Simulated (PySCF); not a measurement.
Gas-phase reaction: 3 CO₂ + 4 C₃H₆ (cyclic) = 3 C₃H₄ (propyne) + 3 CH₃COOH

Method: PySCF energies plus ideal-gas RRHO corrections (1 bar). The comparison is the NASA 1993 polynomial table, which mixes measured and estimated data. † marks an energy on the PBE0/def2-TZVP geometry and frequencies; other levels use their own. CCSD(T) freezes the core. 6-31G* has spherical d functions here. All species are closed-shell singlets. B3LYP is the form with VWN-RPA correlation. For this reaction the table lies outside the span of B3LYP, CCSD(T), M06-2X, MP2, PBE0, r2SCAN, ωB97M-V, ωB97X-V in their largest bases here; which side is off was not settled. CCSD(T) isn't extrapolated to the basis-set limit; its ΔH°(298 K) is 309.7 kJ in def2-SVP and 248.4 kJ in def2-TZVPP. The harmonic model lacks anharmonicity and excited electronic states, which grow with temperature; levels with a mode under 35 cm⁻¹ are left out. Internal rotation in CH₃COOH is treated as a harmonic vibration of one conformer, which makes the entropy rough.

ΔH° and ΔS° at 298 K: table 224 kJ, 4 J/K; B3LYP/6-31G* 303 kJ, 17 J/K; CCSD(T)/def2-TZVPP† 248 kJ, 16 J/K; HF/6-31G* 293 kJ, 2 J/K; HF/def2-TZVP† 237 kJ, 16 J/K; M06-2X/def2-TZVP† 272 kJ, 16 J/K.

Problem. With the heat capacities included, give log10 K at 800, 1200, 1600, 1800, 2000 K for each.

Solution. 
```json
[
 {"T (K)": "800", "table": "-13.9", "B3LYP/6-31G*": "-18.1", "CCSD(T)/def2-TZVPP†": "-14.6", "HF/6-31G*": "-18.2", "HF/def2-TZVP†": "-13.9", "M06-2X/def2-TZVP†": "-16.2"},
 {"T (K)": "1200", "table": "-8.7", "B3LYP/6-31G*": "-11.2", "CCSD(T)/def2-TZVPP†": "-8.9", "HF/6-31G*": "-11.5", "HF/def2-TZVP†": "-8.4", "M06-2X/def2-TZVP†": "-9.9"},
 {"T (K)": "1600", "table": "-6.1", "B3LYP/6-31G*": "-7.6", "CCSD(T)/def2-TZVPP†": "-5.9", "HF/6-31G*": "-8.1", "HF/def2-TZVP†": "-5.6", "M06-2X/def2-TZVP†": "-6.7"},
 {"T (K)": "1800", "table": "-5.2", "B3LYP/6-31G*": "-6.5", "CCSD(T)/def2-TZVPP†": "-4.9", "HF/6-31G*": "-6.9", "HF/def2-TZVP†": "-4.6", "M06-2X/def2-TZVP†": "-5.6"},
 {"T (K)": "2000", "table": "-4.5", "B3LYP/6-31G*": "-5.5", "CCSD(T)/def2-TZVPP†": "-4.2", "HF/6-31G*": "-6.0", "HF/def2-TZVP†": "-3.9", "M06-2X/def2-TZVP†": "-4.8"}
]
```
Ten kJ in ΔG° is worth 0.65 decades in K at 800 K and 0.26 at 2000 K. Holding ΔH° and ΔS° at their 298 K values would give -5.6 (table), -7.0 (B3LYP/6-31G*), -5.7 (CCSD(T)/def2-TZVPP†) at 2000 K.
